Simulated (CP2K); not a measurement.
# CH6N+ (methanamine, conjugate acid), step by step

We compute a series of 11 runs (revPBE/SZV-GTH, revPBE/DZVP-GTH, revPBE/TZVP-GTH, revPBE/TZV2P-GTH, revPBE/QZV2P-GTH, revPBE/QZV3P-GTH) of CH6N+ (methanamine, conjugate acid). 

The results are computed with CP2K 2026.2.

1 further run of the same task is left out (set aside as unsound or not needed).

**1. The system as given**

CH6N+: 8 atoms, total charge +1, spin state singlet. As SMILES, `C[NH3+]`. One bond was lengthened or shortened from a relaxed shape.

Bond lengths: C1–N2 1.497 Å, C1–H3 1.087 Å, C1–H4 1.088 Å, C1–H5 1.087 Å, N2–H6 1.023 Å, N2–H7 1.125 Å, N2–H8 1.023 Å. Some angles: C1–N2–H6 111.4°, C1–N2–H7 111.4°, C1–N2–H8 111.4°, N2–C1–H3 108.5°, N2–C1–H4 108.5°, N2–C1–H5 108.5°, H6–N2–H7 107.4°, H6–N2–H8 107.4°, H7–N2–H8 107.4°, H3–C1–H4 110.4°.

**2. Energy and gradient at revPBE/SZV-GTH (core potential) (run 1)**

gas.inp reads:

```
&GLOBAL
  PROJECT_NAME gas
  RUN_TYPE ENERGY_FORCE
  PRINT_LEVEL MEDIUM
&END GLOBAL
&FORCE_EVAL
  METHOD Quickstep
  &DFT
    BASIS_SET_FILE_NAME GTH_BASIS_SETS
    POTENTIAL_FILE_NAME GTH_POTENTIALS
    CHARGE 1
    MULTIPLICITY 1
    &QS
      METHOD GPW
      EPS_DEFAULT 1.0E-10
    &END QS
    &MGRID
      CUTOFF 400
      REL_CUTOFF 50
      NGRIDS 4
    &END MGRID
    &POISSON
      PERIODIC NONE
      POISSON_SOLVER MULTIPOLE
    &END POISSON
    &SCF
      SCF_GUESS ATOMIC
      EPS_SCF 1.0E-06
      MAX_SCF 80
      ADDED_MOS 5
      &DIAGONALIZATION
        ALGORITHM STANDARD
      &END DIAGONALIZATION
      &MIXING
        METHOD PULAY_MIXING
        ALPHA 0.2
        NBUFFER 4
      &END MIXING
    &END SCF
    &XC
      &XC_FUNCTIONAL
        &GGA_X_PBE_R
        &END GGA_X_PBE_R
        &GGA_C_PBE
        &END GGA_C_PBE
      &END XC_FUNCTIONAL
    &END XC
    &PRINT
      &MOMENTS
        PERIODIC F
        REFERENCE COM
        MAX_MOMENT 1
      &END MOMENTS
      &MO ON
        ENERGIES T
        OCCUPATION_NUMBERS T
        NDIGITS 6
        &EACH
          QS_SCF 0
        &END EACH
        ADD_LAST NUMERIC
      &END MO
      &HIRSHFELD OFF
      &END HIRSHFELD
    &END PRINT
  &END DFT
  &SUBSYS
    &CELL
      ABC [angstrom] 10.8 10.5 11.1
      PERIODIC NONE
    &END CELL
    &COORD
      UNIT bohr
      C     -0.6136319     0.5972857    -1.2513388
      N      0.2250286    -0.4942201     1.2202340
      H     -0.2657333    -0.7893953    -2.7275929
      H     -2.6199541     1.0251197    -1.1273728
      H      0.4648348     2.3099445    -1.6067963
      H     -0.0644775     0.7452513     2.6741892
      H      2.2958283    -0.9737759     1.1948738
      H     -0.7396766    -2.1150382     1.6401311
    &END COORD
    &TOPOLOGY
      &CENTER_COORDINATES
      &END CENTER_COORDINATES
    &END TOPOLOGY
    &KIND C
      BASIS_SET SZV-GTH-q4
      POTENTIAL GTH-PBE-q4
    &END KIND
    &KIND N
      BASIS_SET SZV-GTH-q5
      POTENTIAL GTH-PBE-q5
    &END KIND
    &KIND H
      BASIS_SET SZV-GTH-q1
      POTENTIAL GTH-PBE-q1
    &END KIND
  &END SUBSYS
  &PRINT
    &FORCES ON
    &END FORCES
  &END PRINT
&END FORCE_EVAL
```

Launch:

```sh
$ OMP_NUM_THREADS=2 cp2k.psmp -i gas.inp > gas.out 2>&1
```

What it wrote:

```text
CP2K| version string:                                       CP2K version 2026.2
[...]
 GLOBAL| Method name                                                        CP2K
[...]
 GLOBAL| Run type                                                   ENERGY_FORCE
[...]
 DFT| Spin restricted Kohn-Sham (RKS) calculation                            RKS
 DFT| Multiplicity                                                             1
[...]
 DFT| Charge                                                                   1
[...]
 FUNCTIONAL| GGA_X_PBE_R:
[...]
 FUNCTIONAL| GGA_C_PBE:
[...]
 QS| Method:                                                                 GPW
[...]
 QS| Density cutoff [a.u.]:                                                200.0
[...]
 QS| Relative density cutoff [a.u.]:                                        25.0
[...]
                             - Atoms:                                          8
[...]
                             - Spherical basis functions:                     14
[...]
 Number of electrons:                                                         14
[...]
     1 NoMix/Diag. 0.20E+00    0.9     0.83373076       -18.0973639704 -1.81E+01
[...]
    20 Pulay/Diag. 0.20E+00    1.3     0.00000053       -18.6229348219 -3.45E-07
  *** SCF run converged in    20 steps ***
[...]
  Overlap energy of the core charge distribution:               0.00000114318969
  Self energy of the core charge distribution:                -46.64847051972696
  Core Hamiltonian energy:                                     12.98395097117957
  Hartree energy:                                              20.81325323400645
  Exchange-correlation energy:                                 -5.77166965057634
  Total energy:                                               -18.62293482192758
[...]
 ENERGY| Total FORCE_EVAL ( QS ) energy [hartree]            -18.622933627731211
[...]
```

It took 27 s on 2 threads of Arm Neoverse V1, shared host; peak memory 1.3 GiB.

**3. Energy and forces at revPBE/DZVP-GTH (core potential) (run 2)**

Edit gas.inp of step 2 so:

```diff
@@ -5,2 +5,3 @@
 &END GLOBAL
+
 &FORCE_EVAL
@@ -11,3 +12,2 @@
     CHARGE 1
-    MULTIPLICITY 1
     &QS
@@ -68,3 +68,3 @@
     &CELL
-      ABC [angstrom] 10.8 10.5 11.1
+      ABC 10.7 10.5 11.1
       PERIODIC NONE
@@ -73,10 +73,10 @@
       UNIT bohr
-      C     -0.6136319     0.5972857    -1.2513388
-      N      0.2250286    -0.4942201     1.2202340
-      H     -0.2657333    -0.7893953    -2.7275929
-      H     -2.6199541     1.0251197    -1.1273728
-      H      0.4648348     2.3099445    -1.6067963
-      H     -0.0644775     0.7452513     2.6741892
+      C     -0.4253774     0.5536898    -1.2536443
+      N      0.4132831    -0.5378161     1.2179285
+      H     -0.0774788    -0.8329913    -2.7298984
+      H     -2.4316996     0.9815237    -1.1296783
+      H      0.6530893     2.2663485    -1.6091018
+      H      0.1237771     0.7016553     2.6718838
       H      2.2958283    -0.9737759     1.1948738
-      H     -0.7396766    -2.1150382     1.6401311
+      H     -0.5514221    -2.1586342     1.6378256
     &END COORD
@@ -87,3 +87,3 @@
     &KIND C
-      BASIS_SET SZV-GTH-q4
+      BASIS_SET DZVP-GTH-q4
       POTENTIAL GTH-PBE-q4
@@ -91,3 +91,3 @@
     &KIND N
-      BASIS_SET SZV-GTH-q5
+      BASIS_SET DZVP-GTH-q5
       POTENTIAL GTH-PBE-q5
@@ -95,3 +95,3 @@
     &KIND H
-      BASIS_SET SZV-GTH-q1
+      BASIS_SET DZVP-GTH-q1
       POTENTIAL GTH-PBE-q1
```

Launch:

```sh
$ OMP_NUM_THREADS=2 cp2k.psmp -i gas.inp > gas.out 2>&1
```

What it wrote:

```text
CP2K| version string:                                       CP2K version 2026.2
[...]
 GLOBAL| Method name                                                        CP2K
[...]
 GLOBAL| Run type                                                   ENERGY_FORCE
[...]
 DFT| Spin restricted Kohn-Sham (RKS) calculation                            RKS
 DFT| Multiplicity                                                             1
[...]
 DFT| Charge                                                                   1
[...]
 FUNCTIONAL| GGA_X_PBE_R:
[...]
 FUNCTIONAL| GGA_C_PBE:
[...]
 QS| Method:                                                                 GPW
[...]
 QS| Density cutoff [a.u.]:                                                200.0
[...]
 QS| Relative density cutoff [a.u.]:                                        25.0
[...]
                             - Atoms:                                          8
[...]
                             - Spherical basis functions:                     56
[...]
 Number of electrons:                                                         14
[...]
     1 NoMix/Diag. 0.20E+00    0.9     1.05840735       -18.1173394951 -1.81E+01
[...]
    21 Pulay/Diag. 0.20E+00    1.2     0.00000047       -18.9817809727  2.71E-06
  *** SCF run converged in    21 steps ***
[...]
  Overlap energy of the core charge distribution:               0.00000120838392
  Self energy of the core charge distribution:                -46.64847051972696
  Core Hamiltonian energy:                                     14.44038838006452
  Hartree energy:                                              19.49310292074016
  Exchange-correlation energy:                                 -6.26680296219665
  Total energy:                                               -18.98178097273500
[...]
 ENERGY| Total FORCE_EVAL ( QS ) energy [hartree]            -18.981779678176906
[...]
```

Wall time 27 s (2 threads of Arm Neoverse V1, shared host); peak memory 1.3 GiB.

Runs 3 to 8 aren't shown in full; the table further down has their settings and results.

**4. Energy and forces at revPBE/QZV2P-GTH (core potential) (run 9)**

gas.inp reads:

```
&FORCE_EVAL
  METHOD Quickstep
  &DFT
    BASIS_SET_FILE_NAME GTH_BASIS_SETS
    POTENTIAL_FILE_NAME GTH_POTENTIALS
    CHARGE 1
    ! Quickstep
    &QS
      METHOD GPW
      EPS_DEFAULT 1.0E-10
    &END QS
    &MGRID
      CUTOFF 400
      REL_CUTOFF 50
      NGRIDS 4
    &END MGRID
    ! no periodic images
    &POISSON
      PERIODIC NONE
      POISSON_SOLVER MULTIPOLE
    &END POISSON
    ! self-consistent field
    &SCF
      SCF_GUESS ATOMIC
      EPS_SCF 1.0E-06
      MAX_SCF 80
      ADDED_MOS 5
      &DIAGONALIZATION
        ALGORITHM STANDARD
      &END DIAGONALIZATION
      &MIXING
        METHOD PULAY_MIXING
        ALPHA 0.2
        NBUFFER 4
      &END MIXING
    &END SCF
    ! exchange and correlation
    &XC
      &XC_FUNCTIONAL
        &GGA_X_PBE_R
        &END GGA_X_PBE_R
        &GGA_C_PBE
        &END GGA_C_PBE
      &END XC_FUNCTIONAL
    &END XC
    ! extra output
    &PRINT
      &MOMENTS
        PERIODIC F
        REFERENCE COM
        MAX_MOMENT 1
      &END MOMENTS
      &MO ON
        ENERGIES T
        OCCUPATION_NUMBERS T
        NDIGITS 6
        &EACH
          QS_SCF 0
        &END EACH
        ADD_LAST NUMERIC
      &END MO
      &HIRSHFELD OFF
      &END HIRSHFELD
    &END PRINT
  &END DFT
  ! atoms, cell and kinds
  &SUBSYS
    ! vacuum box
    &CELL
      ABC 10.8 10.5 11.1
      PERIODIC NONE
    &END CELL
    &COORD
      UNIT bohr
      C     -0.6136319     0.5972857    -1.2513388
      N      0.2250286    -0.4942201     1.2202340
      H     -0.2657333    -0.7893953    -2.7275929
      H     -2.6199541     1.0251197    -1.1273728
      H      0.4648348     2.3099445    -1.6067963
      H     -0.0644775     0.7452513     2.6741892
      H      2.2958283    -0.9737759     1.1948738
      H     -0.7396766    -2.1150382     1.6401311
    &END COORD
    &TOPOLOGY
      &CENTER_COORDINATES
      &END CENTER_COORDINATES
    &END TOPOLOGY
    &KIND C
      BASIS_SET QZV2P-GTH-q4
      POTENTIAL GTH-PBE-q4
    &END KIND
    &KIND N
      BASIS_SET QZV2P-GTH-q5
      POTENTIAL GTH-PBE-q5
    &END KIND
    &KIND H
      BASIS_SET QZV2P-GTH-q1
      POTENTIAL GTH-PBE-q1
    &END KIND
  &END SUBSYS
  ! extra output
  &PRINT
    &FORCES ON
    &END FORCES
  &END PRINT
&END FORCE_EVAL

&GLOBAL
  PROJECT gas
  RUN_TYPE ENERGY_FORCE
  PRINT_LEVEL MEDIUM
&END GLOBAL
```

Launch:

```sh
$ OMP_NUM_THREADS=2 cp2k.psmp -i gas.inp -o gas.out
```

What it wrote:

```text
CP2K| version string:                                       CP2K version 2026.2
[...]
 GLOBAL| Method name                                                        CP2K
[...]
 GLOBAL| Run type                                                   ENERGY_FORCE
[...]
 DFT| Spin restricted Kohn-Sham (RKS) calculation                            RKS
 DFT| Multiplicity                                                             1
[...]
 DFT| Charge                                                                   1
[...]
 FUNCTIONAL| GGA_X_PBE_R:
[...]
 FUNCTIONAL| GGA_C_PBE:
[...]
 QS| Method:                                                                 GPW
[...]
 QS| Density cutoff [a.u.]:                                                200.0
[...]
 QS| Relative density cutoff [a.u.]:                                        25.0
[...]
                             - Atoms:                                          8
[...]
                             - Spherical basis functions:                    112
[...]
 Number of electrons:                                                         14
[...]
     1 NoMix/Diag. 0.20E+00    1.0     1.25847541       -18.1224182919 -1.81E+01
[...]
    24 Pulay/Diag. 0.20E+00    1.3     0.00000081       -18.9944105050  3.65E-07
  *** SCF run converged in    24 steps ***
[...]
  Overlap energy of the core charge distribution:               0.00000114318969
  Self energy of the core charge distribution:                -46.64847051972696
  Core Hamiltonian energy:                                     14.33404460269618
  Hartree energy:                                              19.54809372904633
  Exchange-correlation energy:                                 -6.22807946017959
  Total energy:                                               -18.99441050497434
[...]
 ENERGY| Total FORCE_EVAL ( QS ) energy [hartree]            -18.994410684438538
[...]
```

It took 32 s on 2 threads of Arm Neoverse V1, shared host; peak memory 1.4 GiB.

Run 10 isn't shown in full; the table further down has it.

**5. Energy and gradient at revPBE/QZV3P-GTH (core potential) (run 11)**

run.inp reads:

```
&FORCE_EVAL
    METHOD QUICKSTEP
    &DFT
        BASIS_SET_FILE_NAME GTH_BASIS_SETS
        POTENTIAL_FILE_NAME GTH_POTENTIALS
        CHARGE 1
        &QS
            METHOD GPW
            EPS_DEFAULT 1.0E-10
        &END QS
        &MGRID
            CUTOFF 400
            REL_CUTOFF 50
            NGRIDS 4
        &END MGRID
        &POISSON
            PERIODIC NONE
            POISSON_SOLVER MULTIPOLE
        &END POISSON
        &SCF
            SCF_GUESS ATOMIC
            EPS_SCF 1.0E-06
            MAX_SCF 80
            ADDED_MOS 5
            &DIAGONALIZATION
                ALGORITHM STANDARD
            &END DIAGONALIZATION
            &MIXING
                METHOD PULAY_MIXING
                ALPHA 0.2
                NBUFFER 4
            &END MIXING
        &END SCF
        &XC
            &XC_FUNCTIONAL
                &GGA_X_PBE_R
                &END GGA_X_PBE_R
                &GGA_C_PBE
                &END GGA_C_PBE
            &END XC_FUNCTIONAL
        &END XC
        &PRINT
            &MOMENTS
                PERIODIC F
                REFERENCE COM
                MAX_MOMENT 1
            &END MOMENTS
            &MO ON
                ENERGIES T
                OCCUPATION_NUMBERS T
                NDIGITS 6
                &EACH
                    QS_SCF 0
                &END EACH
                ADD_LAST NUMERIC
            &END MO
            &HIRSHFELD OFF
            &END HIRSHFELD
        &END PRINT
    &END DFT
    &SUBSYS
        &CELL
            ABC 10.8 10.5 11.1
            PERIODIC NONE
        &END CELL
        &COORD
            UNIT bohr
            C     -0.6136319     0.5972857    -1.2513388
            N      0.2250286    -0.4942201     1.2202340
            H     -0.2657333    -0.7893953    -2.7275929
            H     -2.6199541     1.0251197    -1.1273728
            H      0.4648348     2.3099445    -1.6067963
            H     -0.0644775     0.7452513     2.6741892
            H      2.2958283    -0.9737759     1.1948738
            H     -0.7396766    -2.1150382     1.6401311
        &END COORD
        &TOPOLOGY
            &CENTER_COORDINATES
            &END CENTER_COORDINATES
        &END TOPOLOGY
        &KIND C
            BASIS_SET QZV3P-GTH-q4
            POTENTIAL GTH-PBE-q4
        &END KIND
        &KIND N
            BASIS_SET QZV3P-GTH-q5
            POTENTIAL GTH-PBE-q5
        &END KIND
        &KIND H
            BASIS_SET QZV3P-GTH-q1
            POTENTIAL GTH-PBE-q1
        &END KIND
    &END SUBSYS
    &PRINT
        &FORCES ON
        &END FORCES
    &END PRINT
&END FORCE_EVAL

&GLOBAL
    PROJECT run
    RUN_TYPE ENERGY_FORCE
    PRINT_LEVEL MEDIUM
&END GLOBAL
```

Launch:

```sh
$ OMP_NUM_THREADS=2 cp2k.psmp -i run.inp -o run.out
```

What it wrote:

```text
CP2K| version string:                                       CP2K version 2026.2
[...]
 GLOBAL| Method name                                                        CP2K
[...]
 GLOBAL| Run type                                                   ENERGY_FORCE
[...]
 DFT| Spin restricted Kohn-Sham (RKS) calculation                            RKS
 DFT| Multiplicity                                                             1
[...]
 DFT| Charge                                                                   1
[...]
 FUNCTIONAL| GGA_X_PBE_R:
[...]
 FUNCTIONAL| GGA_C_PBE:
[...]
 QS| Method:                                                                 GPW
[...]
 QS| Density cutoff [a.u.]:                                                200.0
[...]
 QS| Relative density cutoff [a.u.]:                                        25.0
[...]
                             - Atoms:                                          8
[...]
                             - Spherical basis functions:                    140
[...]
 Number of electrons:                                                         14
[...]
     1 NoMix/Diag. 0.20E+00    1.0     1.24976100       -18.1224182919 -1.81E+01
[...]
    24 Pulay/Diag. 0.20E+00    1.3     0.00000082       -18.9949221509  3.51E-07
  *** SCF run converged in    24 steps ***
[...]
  Overlap energy of the core charge distribution:               0.00000114318969
  Self energy of the core charge distribution:                -46.64847051972696
  Core Hamiltonian energy:                                     14.33262303142781
  Hartree energy:                                              19.54910264416488
  Exchange-correlation energy:                                 -6.22817844991309
  Total energy:                                               -18.99492215085766
[...]
 ENERGY| Total FORCE_EVAL ( QS ) energy [hartree]            -18.994922328759856
[...]
```

It took 34 s on 2 threads of Arm Neoverse V1, shared host; peak memory 1.3 GiB.

**6. Overview of the runs**

```csv
run,level,cell,partner,energy (Eh),HOMO energy (eV),LUMO energy (eV),HOMO–LUMO gap (eV),wall time
1,revPBE/SZV-GTH (core potential),"(10.8, 10.5, 11.1)",bond moved,-18.622934,-18.38,-6.00,12.38,27 s
2,revPBE/DZVP-GTH (core potential),"(10.7, 10.5, 11.1)",base,-18.981780,-15.68,-5.46,10.23,27 s
3,revPBE/DZVP-GTH (core potential),"(10.8, 10.5, 11.1)",bond moved,-18.977299,-15.60,-5.88,9.72,27 s
4,revPBE/TZVP-GTH (core potential),"(10.7, 10.5, 11.1)",base,-18.993820,-15.77,-5.92,9.85,30 s
5,revPBE/TZVP-GTH (core potential),"(10.8, 10.5, 11.1)",bond moved,-18.988746,-15.69,-6.24,9.44,30 s
6,revPBE/TZV2P-GTH (core potential),"(10.7, 10.5, 11.1)",base,-18.998699,-15.78,-5.96,9.82,30 s
7,revPBE/TZV2P-GTH (core potential),"(10.8, 10.5, 11.1)",bond moved,-18.993289,-15.70,-6.28,9.42,31 s
8,revPBE/QZV2P-GTH (core potential),"(10.7, 10.5, 11.1)",base,-18.999798,-15.78,-6.27,9.51,32 s
9,revPBE/QZV2P-GTH (core potential),"(10.8, 10.5, 11.1)",bond moved,-18.994411,-15.69,-6.53,9.17,32 s
10,revPBE/QZV3P-GTH (core potential),"(10.7, 10.5, 11.1)",base,-19.000315,-15.78,-6.27,9.51,35 s
11,revPBE/QZV3P-GTH (core potential),"(10.8, 10.5, 11.1)",bond moved,-18.994922,-15.69,-6.53,9.17,34 s
```

Convergence of the total energy of singlet CH6N+ with the basis set, against the last point:

```csv
basis set,from the last (mEh),wall time
DZVP-GTH,+18.536,27 s
TZVP-GTH,+6.495,30 s
TZV2P-GTH,+1.616,30 s
QZV2P-GTH,+0.518,32 s
QZV3P-GTH,+0.000,35 s
```

Convergence of the HOMO energy of singlet CH6N+ with the basis set, against the last point:

```csv
basis set,from the last (eV),wall time
DZVP-GTH,+0.0969,27 s
TZVP-GTH,+0.0085,30 s
TZV2P-GTH,-0.0024,30 s
QZV2P-GTH,+0.0023,32 s
QZV3P-GTH,+0.0000,35 s
```

**7. Results**

| quantity | value |
| --- | --- |
| run 11, revPBE/QZV3P-GTH: total energy | -18.99492 Eh |
| run 11, revPBE/QZV3P-GTH: HOMO energy | -15.69 eV |
| run 11, revPBE/QZV3P-GTH: LUMO energy | -6.53 eV |
| run 11, revPBE/QZV3P-GTH: HOMO–LUMO gap | 9.17 eV |
| run 11, revPBE/QZV3P-GTH: largest force on an atom | 2.900 eV/Å |
| energy change with the N2–H7 bond stretched from 1.023 to 1.125 Å, revPBE/DZVP-GTH | 0.122 eV |
| energy change with the N2–H7 bond stretched from 1.023 to 1.125 Å, revPBE/TZVP-GTH | 0.138 eV |
| energy change with the N2–H7 bond stretched from 1.023 to 1.125 Å, revPBE/TZV2P-GTH | 0.147 eV |
| energy change with the N2–H7 bond stretched from 1.023 to 1.125 Å, revPBE/QZV2P-GTH | 0.147 eV |
| energy change with the N2–H7 bond stretched from 1.023 to 1.125 Å, revPBE/QZV3P-GTH | 0.147 eV |

What this shows: For the total energy of singlet CH6N+ to stay within 10 mEh of the last point, TZVP-GTH is the first point of the series from which all later ones do (30 s against 35 s). For the total energy of singlet CH6N+ to stay within 2 mEh of the last point, TZV2P-GTH is the first point of the series from which all later ones do (30 s against 35 s). For the HOMO energy of singlet CH6N+ to stay within 0.05 eV of the last point, TZVP-GTH is the first point of the series from which all later ones do (30 s against 35 s). For the HOMO energy of singlet CH6N+ to stay within 0.01 eV of the last point, TZVP-GTH is the first point of the series from which all later ones do (30 s against 35 s). Over runs 1, 3, 5, 7, 9, 11 the HOMO–LUMO gap runs from 9.17 eV (revPBE/QZV2P-GTH) to 12.38 eV (revPBE/SZV-GTH). In run 1 the basis is minimal, so the values are rough. All runs together took 5.6 min, the longest 35 s.
